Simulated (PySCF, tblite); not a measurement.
Isomers of C5H9P, one GFN2-xTB conformer each. Single-point energies are computed at PBE0/pcSseg-1 (PySCF, gas phase, no added dispersion term), electronic only.

```csv
SMILES,GFN2-xTB relative energy (kcal/mol)
C=CPC1CC1,10.9
CC[C@H](C)C#P,0.0
C=PC1CCC1,4.6
C#CCPCC,17.6
CCCCC#P,1.1
C1CC1P1CC1,2.0
```

Conformers: `[CH2:1]=[CH:2][PH:3][CH:4]1[CH2:5][CH2:6]1` with C1–C2–P3–C4 121°, C2–P3–C4–C5 96°; `[CH3:1][CH2:2][C@H:3]([CH3:4])[C:5]#[P:6]` with C1–C2–C3–C4 -174°; `[CH2:1]=[P:2][CH:3]1[CH2:4][CH2:5][CH2:6]1` with C1–P2–C3–C4 -169°, P2–C3–C4–C5 108°, C3–C4–C5–C6 10°, C4–C5–C6–C3 -10°, P2–C3–C6–C5 -107°; `[CH:1]#[C:2][CH2:3][PH:4][CH2:5][CH3:6]` with C2–C3–P4–C5 -61°, C3–P4–C5–C6 -49°; `[CH3:1][CH2:2][CH2:3][CH2:4][C:5]#[P:6]` with C1–C2–C3–C4 179°, C2–C3–C4–C5 -64°; `[CH2:1]1[CH2:2][CH:3]1[P:4]1[CH2:5][CH2:6]1` with C2–C3–P4–C5 167°.

Question: What does PBE0/pcSseg-1 give for the same structures?

Answer: 
```
       SMILES  PBE0/pcSseg-1 E (Eh)  PBE0/pcSseg-1 (kcal/mol)  GFN2-xTB (kcal/mol)  point group
CC[C@H](C)C#P            -536.84622                       0.0                  0.0           C1
      CCCCC#P            -536.84524                       0.6                  1.1           C1
   C1CC1P1CC1            -536.83731                       5.6                  2.0      near Cs
    C=CPC1CC1            -536.82601                      12.7                 10.9           C1
    C=PC1CCC1            -536.82444                      13.7                  4.6           C1
      C#CCPCC            -536.81114                      22.0                 17.6           C1
```

Both levels put the same isomer lowest; measured from each level's own lowest isomer, the values differ by up to 9.1 kcal/mol (C=PC1CCC1: 4.6 against 13.7). As drawn, the highest has a C≡C bond, which the lowest lacks. Neighbours under 2.5 kcal/mol apart (CC[C@H](C)C#P and CCCCC#P; C=CPC1CC1 and C=PC1CCC1) can change places with a better method, another conformer or zero-point energy.

Question: Which frontier levels, dipoles and rotational constants go with these structures?

Answer: 
```json
{"SMILES": "CC[C@H](C)C#P", "HOMO (eV, PBE0/pcSseg-1)": "-7.42", "LUMO (eV)": "-0.93", "dipole (D)": "1.71", "A, B, C (MHz)": "3621, 1937, 1343"}
{"SMILES": "CCCCC#P", "HOMO (eV, PBE0/pcSseg-1)": "-7.40", "LUMO (eV)": "-0.95", "dipole (D)": "1.71", "A, B, C (MHz)": "5788, 1265, 1095"}
{"SMILES": "C1CC1P1CC1", "HOMO (eV, PBE0/pcSseg-1)": "-7.17", "LUMO (eV)": "0.83", "dipole (D)": "1.26", "A, B, C (MHz)": "7187, 1812, 1755"}
{"SMILES": "C=CPC1CC1", "HOMO (eV, PBE0/pcSseg-1)": "-6.72", "LUMO (eV)": "-0.11", "dipole (D)": "1.21", "A, B, C (MHz)": "7580, 1540, 1422"}
{"SMILES": "C=PC1CCC1", "HOMO (eV, PBE0/pcSseg-1)": "-7.24", "LUMO (eV)": "-1.56", "dipole (D)": "1.39", "A, B, C (MHz)": "6458, 1929, 1682"}
{"SMILES": "C#CCPCC", "HOMO (eV, PBE0/pcSseg-1)": "-6.91", "LUMO (eV)": "0.59", "dipole (D)": "1.41", "A, B, C (MHz)": "3715, 2054, 1613"}
```

Question: What happens when harmonic zero-point energies from GFN2-xTB frequencies are added?

Answer: 
```json
{"SMILES": "CC[C@H](C)C#P", "ZPE (kcal/mol)": "79.3", "electronic (kcal/mol)": "0.0", "with ZPE (kcal/mol)": "0.0"}
{"SMILES": "CCCCC#P", "ZPE (kcal/mol)": "79.5", "electronic (kcal/mol)": "0.6", "with ZPE (kcal/mol)": "0.8"}
{"SMILES": "C1CC1P1CC1", "ZPE (kcal/mol)": "78.2", "electronic (kcal/mol)": "5.6", "with ZPE (kcal/mol)": "4.4"}
{"SMILES": "C=CPC1CC1", "ZPE (kcal/mol)": "76.1", "electronic (kcal/mol)": "12.7", "with ZPE (kcal/mol)": "9.4"}
{"SMILES": "C=PC1CCC1", "ZPE (kcal/mol)": "78.5", "electronic (kcal/mol)": "13.7", "with ZPE (kcal/mol)": "12.8"}
{"SMILES": "C#CCPCC", "ZPE (kcal/mol)": "75.1", "electronic (kcal/mol)": "22.0", "with ZPE (kcal/mol)": "17.8"}
```

The zero-point energies span 4.4 kcal/mol. The order is unchanged.

Wall times with 15 atoms in the input, where recorded: PBE0/pcSseg-1 NMR shielding in PySCF (6 runs), 15 to 46 s each. They ran on one thread of Arm Neoverse V1 (where recorded). Each time covers all that its run computed. Some hosts were shared with other jobs, which can slow a run.
